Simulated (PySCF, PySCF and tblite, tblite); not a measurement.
# C₃H₉O₂+: a path driven as rotation about a bond, and NMR exchange

Aim: the barrier and rate of rotation about a bond in C₃H₉O₂+ (`OCCC[OH2+]`), and what it does to NMR lines.

Computed with tblite 0.8.0 (tight binding) and PySCF 2.14.0 (DFT, with response routines of our own); each step states its level. Atoms count from 0 throughout.

### 1 The molecule as given

14 atoms, charge 1, multiplicity 1; geometry from: force field or distance geometry start.

Bonds of the start (Å): C1–C2 1.54, C1–H6 1.09, C1–H7 1.10, C2–C3 1.52, C2–H8 1.10, C2–H9 1.10, C3–H10 1.10, C3–H11 1.11, C3–O4 1.41, O0–C1 1.44, O0–H5 1.00, O4–H12 0.99, O4–H13 1.01.

### 2 GFN2-xTB relaxation, start minimum

The job: settings as JSON, then the geometry in Å.

```
{"job": {"xc": "GFN2-xTB", "basis": "xTB", "kind": "relax"}, "charge": 1, "multiplicity": 1}
O     -0.818400     1.369300     0.214000
C     -1.314900     0.076000    -0.176400
C     -0.107900    -0.745600    -0.662300
C      1.061900    -0.696300     0.299600
O      1.499700     0.627500     0.512100
H     -1.646900     1.911500     0.343000
H     -2.059700     0.187100    -0.958600
H     -1.761100    -0.389800     0.715600
H      0.216600    -0.330400    -1.626100
H     -0.429700    -1.778900    -0.839300
H      1.897800    -1.292500    -0.082100
H      0.771600    -1.119100     1.282500
H      1.999800     0.962600    -0.268800
H      0.690500     1.218200     0.607500
```

Command:

```bash
$ OMP_NUM_THREADS=1 python ens_run.py task.json out
```

This one command runs the whole study; its stages follow in the order run.

Output:

```text
step      E/eV     max force
  0    -508.21492    1.899
  1    -508.32469    0.562
  2    -508.33988    0.356
  3    -508.35069    0.285
  4    -508.35936    0.328
  5    -508.37075    0.351
  6    -508.37785    0.212
  7    -508.38215    0.185
  8    -508.38557    0.170
  9    -508.39002    0.193
 10    -508.39463    0.187
 11    -508.39879    0.207
 12    -508.40273    0.243
 13    -508.40708    0.246
 14    -508.41159    0.209
 15    -508.41554    0.161
 16    -508.41866    0.126
 17    -508.42079    0.104
 18    -508.42218    0.097
 19    -508.42325    0.108
 20    -508.42406    0.139
 21    -508.42484    0.060
 22    -508.42555    0.052
 23    -508.42578    0.050
 24    -508.42603    0.046
 25    -508.42623    0.042
 26    -508.42650    0.045
 27    -508.42675    0.044
 28    -508.42697    0.044
 29    -508.42715    0.035
 30    -508.42728    0.033
 31    -508.42739    0.023
 32    -508.42748    0.024
 33    -508.42756    0.022
 34    -508.42762    0.018
 35    -508.42765    0.014
 36    -508.42768    0.012
 37    -508.42771    0.014
 38    -508.42773    0.011
 39    -508.42776    0.012
 40    -508.42778    0.015
 41    -508.42782    0.018
 42    -508.42786    0.019
 43    -508.42790    0.019
 44    -508.42794    0.013
 45    -508.42797    0.021
 46    -508.42801    0.025
 47    -508.42806    0.018
 48    -508.42810    0.016
 49    -508.42814    0.019
 50    -508.42817    0.019
 51    -508.42820    0.015
 52    -508.42823    0.010
 53    -508.42824    0.007
 54    -508.42824    0.006
 55    -508.42824    0.004
 56    -508.42824    0.004
 57    -508.42825    0.003
 58    -508.42825    0.004
 59    -508.42825    0.003
```

Gain 0.213 eV; displacement 0.14 Å root mean square.

### 3 Relaxed scan, rotation

The job: settings as JSON, then the geometry in Å.

```
{"job": {"xc": "GFN2-xTB", "basis": "xTB", "coordinate": [["t", [1, 2, 3, 4], 0.1111111111111111], ["t", [1, 2, 3, 10], 0.1111111111111111], ["t", [1, 2, 3, 11], 0.1111111111111111], ["t", [8, 2, 3, 4], 0.1111111111111111], ["t", [8, 2, 3, 10], 0.1111111111111111], ["t", [8, 2, 3, 11], 0.1111111111111111], ["t", [9, 2, 3, 4], 0.1111111111111111], ["t", [9, 2, 3, 10], 0.1111111111111111], ["t", [9, 2, 3, 11], 0.1111111111111111]], "kind": "drive"}, "charge": 1, "multiplicity": 1}
O     -0.821390     1.421873     0.015515
C     -1.286584     0.068770    -0.174978
C     -0.108114    -0.744051    -0.707445
C      1.039831    -0.722978     0.292083
O      1.441042     0.655718     0.563892
H     -1.470156     1.941613     0.507614
H     -2.111700     0.069727    -0.890604
H     -1.638094    -0.341962     0.776252
H      0.213102    -0.330682    -1.665389
H     -0.425062    -1.771537    -0.875425
H      1.903958    -1.284581    -0.061731
H      0.729431    -1.127579     1.258308
H      2.064985     0.971467    -0.114870
H      0.468074     1.193729     0.437441
```

Output:

```text
point  coordinate     E/eV
  0    -33.200     -508.37884
  1    -47.300     -508.22437
  2    -61.900     -507.98254
  3    -78.200     -507.77717
  4    -93.900     -507.71019
  5   -109.200     -507.70524
  6   -124.200     -507.70801
  7   -139.000     -507.70002
```

The highest point is number 7, 15.7 kcal/mol above the first.

### 4 Nudged elastic band, leg 1

The job: settings as JSON, then the geometry in Å.

```
{"job": {"xc": "GFN2-xTB", "basis": "xTB", "kind": "neb"}, "charge": 1, "multiplicity": 1}
O     -0.821390     1.421873     0.015515
C     -1.286584     0.068770    -0.174978
C     -0.108114    -0.744051    -0.707445
C      1.039831    -0.722978     0.292083
O      1.441042     0.655718     0.563892
H     -1.470156     1.941613     0.507614
H     -2.111700     0.069727    -0.890604
H     -1.638094    -0.341962     0.776252
H      0.213102    -0.330682    -1.665389
H     -0.425062    -1.771537    -0.875425
H      1.903958    -1.284581    -0.061731
H      0.729431    -1.127579     1.258308
H      2.064985     0.971467    -0.114870
H      0.468074     1.193729     0.437441
```

Output:

```text
image   E - E0 / eV
  0       0.0000
  1       0.0944
  2       0.3695
  3       0.6123
  4       0.7117
  5       0.7236
  6       0.7172
```

The highest point is number 5, 16.7 kcal/mol above the first.

### 5 Saddle search, leg 1

The job: settings as JSON, then the geometry in Å.

```
{"job": {"xc": "GFN2-xTB", "basis": "xTB", "kind": "saddle"}, "charge": 1, "multiplicity": 1}
O     -1.499968     1.049193     0.625385
C     -1.498138    -0.156291    -0.105744
C     -0.078623    -0.318305    -0.662001
C      0.901637    -0.343896     0.499974
O      2.193675     0.291693     0.167714
H     -2.398865     1.268106     0.892732
H     -2.210774    -0.123419    -0.935990
H     -1.749317    -1.007188     0.540308
H      0.113301     0.555517    -1.289980
H     -0.018889    -1.216498    -1.273896
H      1.137670    -1.355098     0.831377
H      0.495936     0.233910     1.333381
H      2.574848    -0.127007    -0.634556
H      2.037507     1.249282     0.011294
```

Output:

```text
step      E/eV     max force
  0    -507.70468   0.0300
  1    -507.70473   0.0646
  2    -507.70502   0.0128
  3    -507.70490   0.0178
  4    -507.70491   0.0022
lowest wavenumbers (cm-1): -73.1 157.5 248.8 278.6 344.3 371.9
```

Point group C1; 1 imaginary mode, 73i cm⁻¹, carried by O4, O0, C3, C2. Steps downhill from it reached both ends.

### 6 Shieldings, start: PBE0/pcSseg-1 in acetonitrile

The job: settings as JSON, then the geometry in Å.

```
{"job": {"kind": "nmr", "xc": "PBE0", "basis": "pcSseg-1", "solvent": "acetonitrile", "pop": false}, "charge": 1, "multiplicity": 1}
O     -0.821390     1.421873     0.015515
C     -1.286584     0.068770    -0.174978
C     -0.108114    -0.744051    -0.707445
C      1.039831    -0.722978     0.292083
O      1.441042     0.655718     0.563892
H     -1.470156     1.941613     0.507614
H     -2.111700     0.069727    -0.890604
H     -1.638094    -0.341962     0.776252
H      0.213102    -0.330682    -1.665389
H     -0.425062    -1.771537    -0.875425
H      1.903958    -1.284581    -0.061731
H      0.729431    -1.127579     1.258308
H      2.064985     0.971467    -0.114870
H      0.468074     1.193729     0.437441
```

Output:

```text
coarse grid: 11016 points
cycle   1  E = -269.5669116790  dE =  7.066e-01  |g| = 5.431e-01  |ddm| = 2.988e+00
cycle   2  E = -269.5494799441  dE =  1.743e-02  |g| = 6.354e-01  |ddm| = 6.055e-01
cycle   3  E = -269.6161190510  dE = -6.664e-02  |g| = 7.330e-02  |ddm| = 3.668e-01
cycle   4  E = -269.6169991950  dE = -8.801e-04  |g| = 2.238e-02  |ddm| = 5.036e-02
cycle   5  E = -269.6170879645  dE = -8.877e-05  |g| = 7.388e-03  |ddm| = 1.586e-02
cycle   6  E = -269.6170966962  dE = -8.732e-06  |g| = 1.975e-03  |ddm| = 4.445e-03
final grid: 104392 points
cycle   7  E = -269.6670384833  dE = -4.461e-05  |g| = 1.049e-02  |ddm| = 2.307e-02
cycle   8  E = -269.6670238677  dE =  1.462e-05  |g| = 1.397e-02  |ddm| = 1.276e-02
cycle   9  E = -269.6670590473  dE = -3.518e-05  |g| = 6.867e-04  |ddm| = 7.246e-03
cycle  10  E = -269.6670591359  dE = -8.863e-08  |g| = 2.178e-04  |ddm| = 5.722e-04
cycle  11  E = -269.6670591456  dE = -9.705e-09  |g| = 4.341e-05  |ddm| = 1.653e-04
cycle  12  E = -269.6670591458  dE = -2.141e-10  |g| = 2.584e-05  |ddm| = 3.385e-05
converged SCF energy = -269.6670591458

GIAO shielding tensors (ppm)
atom      isotropic    diamagn.    paramagn.     s11        s22        s33       span
  0 O      296.562     394.063     -97.501    260.622    269.082    359.982     99.360
  1 C      113.983     245.146    -131.163     84.996    102.190    154.764     69.768
  2 C      156.440     249.351     -92.911    143.632    159.280    166.409     22.777
  3 C      108.994     246.301    -137.307     70.006    100.041    156.935     86.930
  4 O      278.083     391.741    -113.658    259.714    265.203    309.331     49.616
  5 H       27.842      29.440      -1.598     18.449     22.515     42.564     24.115
  6 H       26.844      27.968      -1.124     22.163     26.023     32.347     10.185
  7 H       26.863      29.486      -2.623     23.006     25.944     31.638      8.631
  8 H       29.047      30.109      -1.062     25.529     27.369     34.244      8.716
  9 H       29.712      28.973       0.738     25.660     26.607     36.867     11.207
 10 H       26.586      27.839      -1.253     22.167     25.885     31.706      9.538
 11 H       26.647      28.606      -1.960     22.491     26.141     31.308      8.817
 12 H       26.253      28.400      -2.147     18.698     21.067     38.993     20.295
 13 H       13.879      21.554      -7.675     -4.072      5.656     40.053     44.125
```

It took 7.5 s on 1 thread of INTEL XEON PLATINUM 8581C at 2.30GHz, shared host; peak memory 0.65 GiB.

In short: HOMO -9.34 eV, LUMO 0.69 eV.

### 7 Shieldings, saddle of leg 1: PBE0/pcSseg-1 in acetonitrile

The job: settings as JSON, then the geometry in Å.

```
{"job": {"kind": "nmr", "xc": "PBE0", "basis": "pcSseg-1", "solvent": "acetonitrile", "pop": false}, "charge": 1, "multiplicity": 1}
O     -1.465115     1.055774     0.627792
C     -1.497027    -0.145141    -0.111860
C     -0.080632    -0.347697    -0.662880
C      0.904117    -0.362235     0.497312
O      2.170366     0.327639     0.177362
H     -2.355138     1.288823     0.910124
H     -2.204457    -0.083739    -0.945054
H     -1.778105    -0.991389     0.527518
H      0.128060     0.505279    -1.313739
H     -0.038965    -1.260449    -1.253947
H      1.178560    -1.368976     0.811208
H      0.481060     0.187638     1.341127
H      2.586461    -0.080607    -0.612639
H      1.970816     1.275079     0.007677
```

Output:

```text
coarse grid: 11016 points
cycle   1  E = -269.5259210637  dE =  7.132e-01  |g| = 6.300e-01  |ddm| = 2.987e+00
cycle   2  E = -269.4845903638  dE =  4.133e-02  |g| = 8.059e-01  |ddm| = 9.701e-01
cycle   3  E = -269.5964375951  dE = -1.118e-01  |g| = 6.948e-02  |ddm| = 6.114e-01
cycle   4  E = -269.5971904342  dE = -7.528e-04  |g| = 2.383e-02  |ddm| = 5.076e-02
cycle   5  E = -269.5973137045  dE = -1.233e-04  |g| = 5.480e-03  |ddm| = 1.899e-02
cycle   6  E = -269.5973201659  dE = -6.461e-06  |g| = 5.061e-04  |ddm| = 3.666e-03
final grid: 104392 points
cycle   7  E = -269.6466206882  dE = -3.443e-05  |g| = 1.006e-02  |ddm| = 1.954e-02
cycle   8  E = -269.6466065347  dE =  1.415e-05  |g| = 1.346e-02  |ddm| = 1.366e-02
cycle   9  E = -269.6466409928  dE = -3.446e-05  |g| = 8.856e-04  |ddm| = 7.684e-03
cycle  10  E = -269.6466411454  dE = -1.525e-07  |g| = 1.647e-04  |ddm| = 6.728e-04
cycle  11  E = -269.6466411511  dE = -5.729e-09  |g| = 2.905e-05  |ddm| = 1.456e-04
cycle  12  E = -269.6466411512  dE = -1.265e-10  |g| = 1.690e-05  |ddm| = 3.011e-05
converged SCF energy = -269.6466411512

GIAO shielding tensors (ppm)
atom      isotropic    diamagn.    paramagn.     s11        s22        s33       span
  0 O      317.132     391.166     -74.034    267.240    299.929    384.227    116.987
  1 C      126.452     243.348    -116.896    104.207    107.918    167.233     63.026
  2 C      150.918     250.146     -99.228    136.061    149.645    167.047     30.986
  3 C      107.839     250.932    -143.093     57.641     90.080    175.796    118.155
  4 O      274.030     386.315    -112.285    255.986    279.670    286.434     30.448
  5 H       29.889      30.042      -0.153     19.920     25.095     44.653     24.733
  6 H       27.389      28.616      -1.227     22.703     26.505     32.958     10.254
  7 H       27.806      29.368      -1.562     23.148     26.830     33.440     10.292
  8 H       29.480      31.755      -2.275     25.520     28.825     34.094      8.575
  9 H       29.031      30.352      -1.321     24.723     27.557     34.812     10.088
 10 H       26.423      28.986      -2.564     22.321     26.609     30.338      8.018
 11 H       26.078      29.947      -3.869     20.913     27.386     29.935      9.022
 12 H       24.674      25.761      -1.087     16.495     20.229     37.296     20.801
 13 H       24.837      26.962      -2.125     16.309     21.379     36.824     20.515
```

It took 7.5 s on 1 thread of INTEL XEON PLATINUM 8581C at 2.30GHz, shared host; peak memory 0.67 GiB.

This run: HOMO -8.12 eV, LUMO 0.16 eV.

### 8 Shieldings, end: PBE0/pcSseg-1 in acetonitrile

The job: settings as JSON, then the geometry in Å.

```
{"job": {"kind": "nmr", "xc": "PBE0", "basis": "pcSseg-1", "solvent": "acetonitrile", "pop": false}, "charge": 1, "multiplicity": 1}
O     -1.598856     0.950603     0.660178
C     -1.503646    -0.183985    -0.168726
C     -0.069932    -0.207970    -0.715042
C      0.885657    -0.234096     0.462683
O      2.254922     0.189813     0.099109
H     -2.513698     1.086427     0.926856
H     -2.206066    -0.128678    -1.007089
H     -1.704930    -1.101768     0.399095
H      0.069994     0.712769    -1.286321
H      0.058299    -1.067083    -1.372322
H      0.982837    -1.228889     0.898213
H      0.540662     0.468405     1.224733
H      2.605059    -0.387526    -0.613706
H      2.228404     1.123997    -0.203622
```

Output:

```text
coarse grid: 11016 points
cycle   1  E = -269.5276994938  dE =  7.135e-01  |g| = 6.306e-01  |ddm| = 2.989e+00
cycle   2  E = -269.4869710330  dE =  4.073e-02  |g| = 8.044e-01  |ddm| = 9.709e-01
cycle   3  E = -269.5982974402  dE = -1.113e-01  |g| = 6.877e-02  |ddm| = 6.099e-01
cycle   4  E = -269.5990281208  dE = -7.307e-04  |g| = 2.390e-02  |ddm| = 4.997e-02
cycle   5  E = -269.5991522311  dE = -1.241e-04  |g| = 5.342e-03  |ddm| = 1.889e-02
cycle   6  E = -269.5991583865  dE = -6.155e-06  |g| = 4.573e-04  |ddm| = 3.554e-03
final grid: 104392 points
cycle   7  E = -269.6485054018  dE = -3.286e-05  |g| = 9.969e-03  |ddm| = 1.971e-02
cycle   8  E = -269.6484913539  dE =  1.405e-05  |g| = 1.337e-02  |ddm| = 1.346e-02
cycle   9  E = -269.6485252729  dE = -3.392e-05  |g| = 8.589e-04  |ddm| = 7.589e-03
cycle  10  E = -269.6485254162  dE = -1.433e-07  |g| = 1.613e-04  |ddm| = 6.483e-04
cycle  11  E = -269.6485254217  dE = -5.486e-09  |g| = 2.672e-05  |ddm| = 1.419e-04
cycle  12  E = -269.6485254218  dE = -1.094e-10  |g| = 1.498e-05  |ddm| = 2.748e-05
converged SCF energy = -269.6485254218

GIAO shielding tensors (ppm)
atom      isotropic    diamagn.    paramagn.     s11        s22        s33       span
  0 O      316.228     390.960     -74.732    269.121    297.505    382.059    112.937
  1 C      126.212     243.178    -116.966    103.140    107.313    168.183     65.042
  2 C      151.214     250.461     -99.248    136.099    150.065    167.477     31.378
  3 C      105.731     251.451    -145.720     54.453     88.243    174.498    120.045
  4 O      279.207     386.315    -107.108    255.380    283.906    298.334     42.954
  5 H       29.946      29.914       0.032     20.064     25.182     44.591     24.527
  6 H       27.336      28.573      -1.237     22.575     26.542     32.892     10.317
  7 H       27.685      29.405      -1.721     23.183     26.894     32.978      9.795
  8 H       29.308      31.534      -2.226     25.577     28.495     33.853      8.276
  9 H       29.233      30.577      -1.345     25.161     27.680     34.857      9.695
 10 H       26.479      29.476      -2.997     22.365     27.078     29.993      7.628
 11 H       26.036      30.038      -4.002     20.202     27.314     30.590     10.388
 12 H       24.669      25.635      -0.966     16.408     20.245     37.355     20.947
 13 H       24.845      26.481      -1.636     16.369     20.791     37.376     21.008
```

Run time: 8 s. Hardware: 1 thread of INTEL XEON PLATINUM 8581C at 2.30GHz, shared host; peak memory 0.67 GiB.

Key values: HOMO -8.12 eV, LUMO 0.12 eV.

(Continued in part 2 of 3.)

Hardware used for the timed runs behind this: one thread of Intel Xeon Platinum 8581C. The machines were shared with other jobs.
